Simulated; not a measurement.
Input (B3LYP-D3(BJ)/def2-TZVP):

Input:
```yaml
crystal:
  periodic: [false, false, false]
  atoms:
    - {symbol: Li, position_ang: [-0.02570762, 0.04127072, -1.13382460]}
    - {symbol: F, position_ang: [-0.00356010, 0.02778594, 1.07175447]}
basis:
  gaussian:
    orbitals: def2-TZVP
hamiltonian:
  xc: b3lyp
  dispersion: d3bj
total_charge: 1
magnetization: {spin_polarized: true, initial_magnetization: 1}
relax: {f_tol: 0.002, max_steps: 150}
```

Output:

```
Functional definition: B3LYP
integrals: 0.00 GiB planned
285 factors; their error is unknown
mean field: 0.09 GiB planned
mean field evaluation 1: about -2906.3964 eV, gradient 5.2e1 eV
mean field evaluation 2: about -2901.9651 eV, gradient 6.4e1 eV
mean field evaluation 4: about -2913.3975 eV, gradient 2.0e-1 eV
mean field evaluation 8: about -2913.4105 eV, gradient 7.8e-4 eV
mean field evaluation 16: about -2913.1213 eV, gradient 6.9e0 eV
mean field -2913.41049867 eV, -107.0658610454 hartree, gradient 2.3e-5 eV, S^2 0.751674; 1 other end points of the search recorded, 0 dependent functions left out
the calculation of the forces begins
reference -2913.41064231 eV, -107.0658663244 hartree; 6, 5 occupied and 39, 40 virtual orbitals, 285 factors
relax step   1: F+E_penalty+E_count = -2913.42313021 eV  Δ(F+E_penalty+E_count) = +0.000e0 eV  max|allowed force component| = 1.673e-1 eV/Å  Δτ_max = 0.0000 Å  (44 SCF iters, accepted)
these checks for a lower state are left out or cut short: starts, cluster_reference, orbital_swaps, neighbouring_geometries, increment
integrals: 0.00 GiB planned
285 factors; their error is unknown
mean field: 0.09 GiB planned
mean field -2913.41827316 eV, -107.0661467527 hartree, gradient 7.4e-6 eV, S^2 0.751668; 0 other end points of the search recorded, 0 dependent functions left out
the calculation of the forces begins
reference -2913.41841509 eV, -107.0661519688 hartree; 6, 5 occupied and 39, 40 virtual orbitals, 285 factors
relax step   2: F+E_penalty+E_count = -2913.43066039 eV  Δ(F+E_penalty+E_count) = -7.530e-3 eV  max|allowed force component| = 1.388e-1 eV/Å  Δτ_max = 0.0244 Å  (33 SCF iters, accepted)
these checks for a lower state are left out or cut short: starts, cluster_reference, orbital_swaps, neighbouring_geometries, increment
integrals: 0.00 GiB planned
285 factors; their error is unknown
mean field: 0.09 GiB planned
mean field evaluation 32: about -2913.4082 eV, gradient 1.6e-2 eV
mean field -2913.41904178 eV, -107.0661749990 hartree, gradient 1.7e-5 eV, S^2 0.751629; 0 other end points of the search recorded, 0 dependent functions left out
the calculation of the forces begins
reference -2913.41917640 eV, -107.0661799463 hartree; 6, 5 occupied and 39, 40 virtual orbitals, 285 factors
relax step   3: F+E_penalty+E_count = -2913.43121702 eV  Δ(F+E_penalty+E_count) = -5.566e-4 eV  max|allowed force component| = 2.047e-1 eV/Å  Δτ_max = 0.1054 Å  (33 SCF iters, accepted)
these checks for a lower state are left out or cut short: starts, cluster_reference, orbital_swaps, neighbouring_geometries, increment
integrals: 0.00 GiB planned
285 factors; their error is unknown
mean field: 0.09 GiB planned
mean field -2913.42775436 eV, -107.0664951806 hartree, gradient 7.7e-6 eV, S^2 0.751649; 0 other end points of the search recorded, 0 dependent functions left out
the calculation of the forces begins
reference -2913.42789220 eV, -107.0665002460 hartree; 6, 5 occupied and 39, 40 virtual orbitals, 285 factors
relax step   4: F+E_penalty+E_count = -2913.43994551 eV  Δ(F+E_penalty+E_count) = -8.728e-3 eV  max|allowed force component| = 4.462e-5 eV/Å  Δτ_max = 0.0465 Å  (33 SCF iters, accepted)
integrals: 0.00 GiB planned
285 factors; their error is unknown
mean field: 0.09 GiB planned
mean field evaluation 64: about -2913.1107 eV, gradient 6.9e0 eV
mean field -2913.42775436 eV, -107.0664951806 hartree, gradient 7.7e-6 eV, S^2 0.751649; 2 other end points of the search recorded, 0 dependent functions left out
the calculation of the forces begins
reference -2913.42789220 eV, -107.0665002460 hartree; 6, 5 occupied and 39, 40 virtual orbitals, 285 factors
Total energy: -2913.44008334 eV, -107.0669482622 hartree
Atom 0 at    -0.024872     0.040762    -1.050580 Å, force    -0.000000     0.000000    -0.000045 eV/Å
Atom 1 at    -0.004396     0.028295     0.988510 Å, force     0.000000    -0.000000     0.000045 eV/Å
Dipole moment:    -0.014305     0.008709    -1.424525 e Å
```
